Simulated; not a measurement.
# Nudged elastic band run: BFH3N

input.yaml

```yaml
crystal:
  periodic: [false, false, false]
  atoms:
    - { symbol: B, position_ang: [0.109314, -0.021862, 0.107355] }
    - { symbol: H, position_ang: [0.150104, -0.463119, 1.230565] }
    - { symbol: F, position_ang: [1.232818, 0.453958, -0.446497] }
    - { symbol: "N", position_ang: [-1.078988, 0.003528, -0.621323] }
    - { symbol: H, position_ang: [-1.954534, -0.34229, -0.250794] }
    - { symbol: H, position_ang: [-1.136816, 0.369786, -1.565505] }
basis:
  gaussian: { orbitals: def2-SVP }
hamiltonian:
  xc: b3lyp
  dispersion: d4
neb:
  order_check: false
  images: 8
  f_tol: 0.05
  max_iterations: 60
  climbing: false
  final_atoms:
    - { symbol: B, position_ang: [-0.5849792, -0.24170657, 0.26598519] }
    - { symbol: H, position_ang: [1.23718735, -0.00176594, 0.69017727] }
    - { symbol: F, position_ang: [2.06816508, 0.3236643, 0.34674836] }
    - { symbol: "N", position_ang: [-1.54584537, -0.07268732, -0.69028251] }
    - { symbol: H, position_ang: [-2.51856845, -0.34572156, -0.5596704] }
    - { symbol: H, position_ang: [-1.3340614, 0.33821808, -1.59915691] }
  initial_path:
    images:
      - { positions_ang: [[0.109314, -0.021862, 0.107355], [0.150104, -0.463119, 1.230565], [1.232818, 0.453958, -0.446497], [-1.078988, 0.003528, -0.621323], [-1.954534, -0.34229, -0.250794], [-1.136816, 0.369786, -1.565505]] }
      - { positions_ang: [[0.08511626, -0.01742831, 0.08333309], [0.28554733, -0.34032736, 1.21489676], [1.29445971, 0.33019868, -0.31539166], [-1.13769125, 0.0035956, -0.65514159], [-1.98094033, -0.43018134, -0.32226867], [-1.22459373, 0.45414373, -1.55162693]] }
      - { positions_ang: [[0.06091852, -0.01299463, 0.05931117], [0.42099066, -0.21753571, 1.19922852], [1.35610142, 0.20643936, -0.18428632], [-1.19639449, 0.0036632, -0.68896019], [-2.00734665, -0.51807268, -0.39374333], [-1.31237146, 0.53850147, -1.53774886]] }
      - { positions_ang: [[0.03672078, -0.00856094, 0.03528926], [0.55643399, -0.09474407, 1.18356029], [1.41774312, 0.08268004, -0.05318098], [-1.25509774, 0.0037308, -0.72277878], [-2.03375298, -0.60596403, -0.465218], [-1.40014919, 0.6228592, -1.52387079]] }
      - { positions_ang: [[0.01252304, -0.00412726, 0.01126735], [0.69187732, 0.02804758, 1.16789205], [1.47938483, -0.04107928, 0.07792436], [-1.31380098, 0.0037984, -0.75659737], [-2.0601593, -0.69385537, -0.53669266], [-1.48792691, 0.70721693, -1.50999272]] }
      - { positions_ang: [[-0.06462064, -0.02855443, 0.02889292], [0.81266436, 0.07930903, 1.10784897], [1.57220117, -0.05555636, 0.16606273], [-1.36567403, -0.00466997, -0.76425954], [-2.1228298, -0.69423665, -0.57101226], [-1.50984307, 0.70370939, -1.51373182]] }
      - { positions_ang: [[-0.19471028, -0.08184247, 0.08816599], [0.91879511, 0.05904029, 1.00343104], [1.69619215, 0.0392488, 0.21123414], [-1.41071686, -0.02167431, -0.74576528], [-2.22176446, -0.60710788, -0.5681768], [-1.46589765, 0.61233656, -1.5350881]] }
      - { positions_ang: [[-0.32479992, -0.1351305, 0.14743906], [1.02492585, 0.03877155, 0.89901312], [1.82018313, 0.13405397, 0.25640555], [-1.4557597, -0.03867864, -0.72727102], [-2.32069913, -0.51997911, -0.56534133], [-1.42195223, 0.52096374, -1.55644437]] }
      - { positions_ang: [[-0.45488956, -0.18841853, 0.20671212], [1.1310566, 0.0185028, 0.79459519], [1.9441741, 0.22885914, 0.30157696], [-1.50080254, -0.05568298, -0.70877677], [-2.41963379, -0.43285034, -0.56250587], [-1.37800682, 0.42959091, -1.57780064]] }
      - { positions_ang: [[-0.5849792, -0.24170657, 0.26598519], [1.23718735, -0.00176594, 0.69017727], [2.06816508, 0.3236643, 0.34674836], [-1.54584537, -0.07268732, -0.69028251], [-2.51856845, -0.34572156, -0.5596704], [-1.3340614, 0.33821808, -1.59915691]] }
```

Launched with:

```bash
$ dft run input.yaml --threads 1 --pin off --max-ram 2048MiB --backend cpu --events-out ev --progress --plain --runs-dir out
```

Output, in part (warnings, iteration lines, the closing report on the highest movable image, with atoms numbered from 0):

```
NEB end point (image 0): max|allowed force component| = 1.325e-2 eV/Å (the criterion of neb.relax_end_points is 1.000e-2)
NEB end point (image 9): max|allowed force component| = 1.232e-2 eV/Å (the criterion of neb.relax_end_points is 1.000e-2)
NEB iter   1: max|band force component| = 4.411e0 eV/Å  barrier→ = 6.2980 eV  barrier← = 1.7382 eV  Δτ_max = 0.2000 Å  (234 SCF iters)
NEB iter   2: max|band force component| = 2.961e0 eV/Å  barrier→ = 5.1487 eV  barrier← = 0.5890 eV  Δτ_max = 0.1930 Å  (227 SCF iters)
NEB iter   3: max|band force component| = 1.781e0 eV/Å  barrier→ = 4.8526 eV  barrier← = 0.2928 eV  Δτ_max = 0.1962 Å  (223 SCF iters)
NEB iter   4: max|band force component| = 1.415e0 eV/Å  barrier→ = 4.8473 eV  barrier← = 0.2875 eV  Δτ_max = 0.2000 Å  (221 SCF iters)
NEB iter   5: max|band force component| = 1.530e0 eV/Å  barrier→ = 4.8665 eV  barrier← = 0.3067 eV  Δτ_max = 0.1001 Å  (218 SCF iters)
NEB iter   6: max|band force component| = 7.565e-1 eV/Å  barrier→ = 4.8273 eV  barrier← = 0.2675 eV  Δτ_max = 0.2000 Å  (208 SCF iters)
NEB iter   7: max|band force component| = 1.661e0 eV/Å  barrier→ = 4.7996 eV  barrier← = 0.2398 eV  Δτ_max = 0.0996 Å  (211 SCF iters)
NEB iter   8: max|band force component| = 7.686e-1 eV/Å  barrier→ = 4.7063 eV  barrier← = 0.1465 eV  Δτ_max = 0.0952 Å  (205 SCF iters)
NEB iter   9: max|band force component| = 4.609e-1 eV/Å  barrier→ = 4.6919 eV  barrier← = 0.1321 eV  Δτ_max = 0.1272 Å  (206 SCF iters)
NEB iter  10: max|band force component| = 4.077e-1 eV/Å  barrier→ = 4.7209 eV  barrier← = 0.1611 eV  Δτ_max = 0.1962 Å  (206 SCF iters)
NEB iter  11: max|band force component| = 3.533e0 eV/Å  barrier→ = 4.7892 eV  barrier← = 0.2294 eV  Δτ_max = 0.1005 Å  (208 SCF iters)
NEB iter  12: max|band force component| = 5.276e-1 eV/Å  barrier→ = 4.6837 eV  barrier← = 0.1239 eV  Δτ_max = 0.0976 Å  (206 SCF iters)
NEB iter  13: max|band force component| = 2.664e-1 eV/Å  barrier→ = 4.7434 eV  barrier← = 0.1836 eV  Δτ_max = 0.1851 Å  (200 SCF iters)
NEB iter  14: max|band force component| = 2.301e0 eV/Å  barrier→ = 4.7291 eV  barrier← = 0.1693 eV  Δτ_max = 0.1006 Å  (215 SCF iters)
NEB iter  15: max|band force component| = 4.200e-1 eV/Å  barrier→ = 4.6967 eV  barrier← = 0.1369 eV  Δτ_max = 0.1400 Å  (209 SCF iters)
NEB iter  16: max|band force component| = 5.637e-1 eV/Å  barrier→ = 4.7055 eV  barrier← = 0.1458 eV  Δτ_max = 0.0654 Å  (201 SCF iters)
NEB iter  17: max|band force component| = 3.452e-1 eV/Å  barrier→ = 4.7067 eV  barrier← = 0.1469 eV  Δτ_max = 0.0623 Å  (200 SCF iters)
NEB iter  18: max|band force component| = 1.363e-1 eV/Å  barrier→ = 4.7072 eV  barrier← = 0.1474 eV  Δτ_max = 0.0632 Å  (198 SCF iters)
NEB iter  19: max|band force component| = 7.480e-1 eV/Å  barrier→ = 4.7021 eV  barrier← = 0.1424 eV  Δτ_max = 0.0326 Å  (197 SCF iters)
NEB iter  20: max|band force component| = 1.929e-1 eV/Å  barrier→ = 4.7035 eV  barrier← = 0.1437 eV  Δτ_max = 0.0478 Å  (182 SCF iters)
NEB iter  21: max|band force component| = 3.056e-1 eV/Å  barrier→ = 4.7074 eV  barrier← = 0.1476 eV  Δτ_max = 0.0236 Å  (196 SCF iters)
NEB iter  22: max|band force component| = 1.779e-1 eV/Å  barrier→ = 4.7068 eV  barrier← = 0.1470 eV  Δτ_max = 0.0233 Å  (178 SCF iters)
NEB iter  23: max|band force component| = 2.271e-1 eV/Å  barrier→ = 4.7051 eV  barrier← = 0.1453 eV  Δτ_max = 0.0119 Å  (193 SCF iters)
NEB iter  24: max|band force component| = 4.039e-2 eV/Å  barrier→ = 4.7057 eV  barrier← = 0.1459 eV  Δτ_max = 0.0000 Å  (376 SCF iters)
Total energy: -4926.58225106 eV, -181.0485583692 hartree
Atom 0 at    -0.459034    -0.316266     0.443746 Å, force    -0.046245    -0.016743     0.008225 eV/Å
Atom 1 at     0.921973    -0.093782     0.797818 Å, force     0.041917     0.024276    -0.032128 eV/Å
Atom 2 at     1.333951     0.408294    -0.077688 Å, force     0.041394     0.002020     0.024139 eV/Å
Atom 3 at    -1.274006    -0.065465    -0.623477 Å, force    -0.036614    -0.014317     0.017404 eV/Å
Atom 4 at    -2.252930    -0.334808    -0.620060 Å, force    -0.011148     0.006483    -0.023304 eV/Å
Atom 5 at    -0.948057     0.402029    -1.466538 Å, force     0.010695    -0.001718     0.005664 eV/Å
Dipole moment:    -0.638760     0.015729    -0.426806 e Å
```

The run converged. Neighbouring images differ by up to 1.8 eV, so the band resolves the path poorly. No image climbed, so the highest image needn't sit at the top of the path. The orbitals stay closed-shell, which can raise the energy where a bond breaks towards radicals; this wasn't checked here.

Final band (atoms are numbered from 1 in the order of the input):

```
image  path coordinate (Å)  energy (eV)  B1–H2 (Å)  B1–F3 (Å)  H2–F3 (Å)
    0                 0.00         0.00       1.21       1.34       2.20
    1                 0.32         0.13       1.20       1.34       2.12
    2                 0.64         0.74       1.19       1.37       1.89
    3                 0.96         2.34       1.18       1.51       1.60
    4                 1.28         4.13       1.25       1.76       1.35
    5                 1.60         4.71       1.44       2.00       1.09
    6                 1.91         4.60       1.71       2.31       0.98
    7                 2.23         4.57       1.83       2.53       0.96
    8                 2.55         4.56       1.85       2.63       0.96
    9                 2.87         4.56       1.89       2.71       0.96
```

The run took 3.9 min on 1 thread of Arm Neoverse V1, on a shared host, peak memory 0.1 GiB.
